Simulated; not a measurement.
B12P2 (R-3m, No. 166; cell taken from a computed entry), treated with r²SCAN (plane waves, PAW).

Settings: plane-wave cutoff 600 eV, 8×8×8 k mesh, scalar-relativistic PAW data made under PBE.

Cell (relaxed at this level):

```yaml
crystal:
  lattice:
    - [2.98985, 1.72619, 3.94312]
    - [-2.98985, 1.72619, 3.94312]
    - [0.00000, -3.45238, 3.94312]
  atoms:
    - { symbol: B, position: [0.18390, 0.71751, 0.18390] }
    - { symbol: B, position: [0.81610, 0.28249, 0.81610] }
    - { symbol: B, position: [0.18390, 0.18390, 0.71751] }
    - { symbol: B, position: [0.81610, 0.81610, 0.28249] }
    - { symbol: B, position: [0.71751, 0.18390, 0.18390] }
    - { symbol: B, position: [0.28249, 0.81610, 0.81610] }
    - { symbol: B, position: [0.01277, 0.32656, 0.01277] }
    - { symbol: B, position: [0.98723, 0.67344, 0.98723] }
    - { symbol: B, position: [0.01277, 0.01277, 0.32656] }
    - { symbol: B, position: [0.98723, 0.98723, 0.67344] }
    - { symbol: B, position: [0.32656, 0.01277, 0.01277] }
    - { symbol: B, position: [0.67344, 0.98723, 0.98723] }
    - { symbol: P, position: [0.40515, 0.40515, 0.40515] }
    - { symbol: P, position: [0.59485, 0.59485, 0.59485] }
```

Task: Predict the Voigt–Reuss–Hill bulk modulus, polycrystal shear modulus (Hill average), Young modulus and Poisson ratio.

Result: 
* **Voigt–Reuss–Hill bulk modulus**: 207 GPa
* **polycrystal shear modulus (Hill average)**: 203 GPa
* **Young modulus**: 460 GPa
* **Poisson ratio**: 0.130

Note: the relaxation could not lower the start's symmetry, so the cell can be a saddle point above a distorted one.

Elastic constants are with the ions relaxed.

Static lattice: no zero-point or thermal effects.

The program is an electronic-structure code.
